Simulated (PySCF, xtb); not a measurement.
C3H6O, SMILES C(C)(C)=O.

Geometry: B3LYP-D3(BJ)/def2-SVP.

Method: C-PCM-B3LYP/def2-SVP (PySCF).

The values are the electrostatic part of the solvation free energy, E(continuum) − E(gas) at the gas-phase geometry, in a cavity of scaled van der Waals radii (PySCF's table); cavitation and dispersion terms are not included. In vacuum the orbital gap is 6.36 eV. The dipole moment in vacuum is 2.79 D.

| solvent | ε | ΔG(elec) (kcal/mol) | dipole (D) | gap (eV) |
|---|---|---|---|---|
| water | 78.36 | -4.7 | 3.65 | 6.50 |
| dimethylsulfoxide | 46.83 | -4.7 | 3.64 | 6.49 |
| benzene | 2.27 | -2.4 | 3.22 | 6.43 |

For comparison, GFN2-xTB/ALPB(water) (xtb, at the GFN2-xTB geometry, all terms of that model) gives -3.3 kcal/mol.
